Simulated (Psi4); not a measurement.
# CH5Si (SMILES [CH2][SiH3]) at U-wB97X-V/def2-TZVP

What is the vertical ionisation energy of CH5Si at U-wB97X-V/def2-TZVP? 

The results are computed with Psi4 1.11.

1 further run of the same task is left out (set aside as unsound or not needed).

### 1 Starting point

The species is CH5Si (7 atoms), meant as a doublet with charge 0. As SMILES, `[CH2][SiH3]`. The coordinates come from a PBE0-D4/def2-TZVP relaxation.

Bond lengths: C1–Si2 1.840 Å, C1–H3 1.085 Å, C1–H4 1.085 Å, Si2–H5 1.492 Å, Si2–H6 1.487 Å, Si2–H7 1.487 Å. Angles: C1–Si2–H5 111.3°, C1–Si2–H6 110.4°, C1–Si2–H7 110.3°, Si2–C1–H3 122.6°, Si2–C1–H4 122.6°, H5–Si2–H6 107.7°, H5–Si2–H7 107.7°, H6–Si2–H7 109.4°, H3–C1–H4 114.8°.

### 2 The energy at U-wB97X-V/def2-TZVP

Contents of input.dat:

```
memory 1600 mb

molecule geom {
  0 2
  C     -0.172600    -1.103000     0.047400
  Si     0.132300     0.709800    -0.029000
  H     -1.139000    -1.522200     0.308500
  H      0.588300    -1.834800    -0.203800
  H     -0.191200     1.256600    -1.379100
  H     -0.719700     1.420100     0.961800
  H      1.563100     1.005600     0.248500
  units angstrom
  symmetry c1
}

set globals {
  basis def2-TZVP
  reference uks
  puream true
  e_convergence 1e-09
  d_convergence 1e-08
  scf_type pk
  dft_radial_points 99
  dft_spherical_points 590
  maxiter 200
}

energy_value, wavefunction = energy("wb97x-v", return_wfn=True)
```

Launch:

```sh
psi4 -n 1 input.dat output.dat
```

output.dat:

```text
[...]
  Running in c1 symmetry.
[...]
  Nuclear repulsion =   56.021931243613906
[...]
  Multiplicity = 2
[...]
  Nalpha       = 13
  Nbeta        = 12
[...]
    Number of basis functions: 98
[...]
   @UKS iter   1:  -330.38872617596979   -6.05006e-01   4.64326e-03 DIIS/ADIIS
[...]
   @UKS iter  12:  -330.49877356492613   -3.41061e-12   3.73137e-09 DIIS
[...]
   @S^2 Observed:                7.534852378E-01
[...]
    Orbital Energies [Eh]
    ---------------------
    Alpha Occupied:
       1A    -66.123779     2A    -10.283799     3A     -5.376716
       4A     -3.726351     5A     -3.726220     6A     -3.725891
       7A     -0.824041     8A     -0.645870     9A     -0.542438
      10A     -0.461930    11A     -0.458634    12A     -0.441813
      13A     -0.340831
    Alpha Virtual:
      14A      0.098444    15A      0.129449    16A      0.138940
      17A      0.148670    18A      0.172179    19A      0.179963
      20A      0.247409    21A      0.267982    22A      0.284240
      23A      0.289032    24A      0.318480    25A      0.326272
[...]
  @UKS Final Energy:  -330.49877356492613
   => Energetics <=
    Nuclear Repulsion Energy =             56.0219312436139063
    One-Electron Energy =                -566.4070308015825503
    Two-Electron Energy =                 200.1710895327742605
    DFT Exchange-Correlation Energy =     -20.3874982362137267
    Empirical Dispersion Energy =           0.0000000000000000
    VV10 Nonlocal Energy =                  0.1027346964820185
    Total Energy =                       -330.4987735649261253
[...]
 Multipole Moments:
 ------------------------------------------------------------------------------------
     Multipole            Electronic (a.u.)      Nuclear  (a.u.)        Total (a.u.)
 ------------------------------------------------------------------------------------
 L = 1.  Multiply by 2.5417464519 to convert [e a0] to [Debye]
 Dipole X            :          0.0327832           -0.0831940           -0.0504108
 Dipole Y            :          0.1272308           -0.4065953           -0.2793645
 Dipole Z            :          0.0286776           -0.0285948            0.0000828
 Magnitude           :                                                    0.2838764
[...]
```

Wall time 3.4 min (1 thread of AMD EPYC 7R43 (Zen 3), shared host); peak memory 0.83 GiB.

### 3 The singlet cation

Contents of input.json:

```json
{
  "schema_name": "qcschema_input",
  "schema_version": 1,
  "molecule": {
    "schema_name": "qcschema_molecule",
    "schema_version": 2,
    "symbols": ["C", "Si", "H", "H", "H", "H", "H"],
    "geometry": [-0.32616673, -2.08436792, 0.08957302, 0.25001077, 1.3413276, -0.05480206, -2.15239806, -2.87654111, 0.58298051, 1.11172588, -3.46726949, -0.38512618, -0.36131564, 2.37462985, -2.6061213, -1.36003589, 2.68360007, 1.81753859, 2.95383091, 1.90030859, 0.46959694],
    "molecular_charge": 1,
    "molecular_multiplicity": 1,
    "fix_symmetry": "c1"
  },
  "driver": "energy",
  "model": {
    "method": "wb97x-v",
    "basis": "def2-TZVP"
  },
  "keywords": {
    "reference": "rks",
    "puream": true,
    "e_convergence": 1e-09,
    "d_convergence": 1e-08,
    "scf_type": "pk",
    "dft_radial_points": 99,
    "dft_spherical_points": 590
  }
}
```

Launch:

```sh
psi4 --qcschema input.json -n 1 --memory 1600MB
```

stdout:

```text
[...]
  Running in c1 symmetry.
[...]
  Nuclear repulsion =   56.021931234496002
[...]
  Multiplicity = 1
[...]
  Nalpha       = 12
  Nbeta        = 12
[...]
    Number of basis functions: 98
[...]
   @RKS iter   1:  -330.11673642635941   -3.33016e-01   2.65679e-03 DIIS/ADIIS
[...]
   @RKS iter  12:  -330.15425593541721   -7.21911e-12   3.62981e-09 DIIS
[...]
    Orbital Energies [Eh]
    ---------------------
    Doubly Occupied:
       1A    -66.355906     2A    -10.653997     3A     -5.611404
       4A     -3.962506     5A     -3.960136     6A     -3.959271
       7A     -1.117065     8A     -0.893347     9A     -0.844655
      10A     -0.733354    11A     -0.673334    12A     -0.655653
[...]
  @RKS Final Energy:  -330.15425593541721
   => Energetics <=
    Nuclear Repulsion Energy =             56.0219312344960017
    One-Electron Energy =                -559.8706351077332783
    Two-Electron Energy =                 193.8347235784188740
    DFT Exchange-Correlation Energy =     -20.2402240804032196
    Empirical Dispersion Energy =           0.0000000000000000
    VV10 Nonlocal Energy =                  0.0999484398043854
    Total Energy =                       -330.1542559354172681
[...]
 Multipole Moments:
 ------------------------------------------------------------------------------------
     Multipole            Electronic (a.u.)      Nuclear  (a.u.)        Total (a.u.)
 ------------------------------------------------------------------------------------
 L = 1.  Multiply by 2.5417464519 to convert [e a0] to [Debye]
 Dipole X            :         -0.1764073           -0.0831940           -0.2596013
 Dipole Y            :         -0.9133512           -0.4065953           -1.3199465
 Dipole Z            :         -0.0249477           -0.0285948           -0.0535424
 Magnitude           :                                                    1.3462980
[...]
```

The result, in JSON:

```text
{
 "driver": "energy",
 "model": {
  "method": "wb97x-v",
  "basis": "def2-TZVP"
 },
 "success": true,
 "return_result": -330.1542559354172,
 "properties": {
  "calcinfo_nbasis": 98,
  "calcinfo_nmo": 98,
  "calcinfo_nalpha": 12,
  "calcinfo_nbeta": 12,
  "calcinfo_natom": 7,
  "nuclear_repulsion_energy": 56.021931234496,
  "return_energy": -330.1542559354172,
  "scf_one_electron_energy": -559.8706351077333,
  "scf_two_electron_energy": 193.83472357841887,
  "scf_vv10_energy": 0.09994843980438536,
  "scf_xc_energy": -20.24022408040322,
  "scf_dipole_moment": [-0.25960129101289925, -1.3199464870274857, -0.0535424319574498],
  "scf_total_energy": -330.1542559354172,
  "scf_iterations": 12
 }
}
```

Wall time 2.9 min (1 thread of AMD EPYC 7R43 (Zen 3), shared host); peak memory 0.83 GiB.

### 4 Results

At U-wB97X-V/def2-TZVP:

```
                                          quantity          value
                       doublet CH5Si: total energy  -330.49877 Eh
                      doublet CH5Si: dipole moment         0.72 D
 doublet CH5Si: HOMO energy (highest over α and β)       -9.27 eV
  doublet CH5Si: LUMO energy (lowest over α and β)       -0.33 eV
                               doublet CH5Si: ⟨S²⟩          0.753
                      singlet cation: total energy  -330.15426 Eh
                       singlet cation: HOMO energy      -17.84 eV
                       singlet cation: LUMO energy       -9.35 eV
                     singlet cation: HOMO–LUMO gap        8.49 eV
vertical ionisation energy (to the singlet cation)       9.375 eV
```

In words: Removing an electron at fixed nuclei costs 9.37 eV (905 kJ/mol). Only the singlet of the ionised species was computed; a triplet could lie lower.
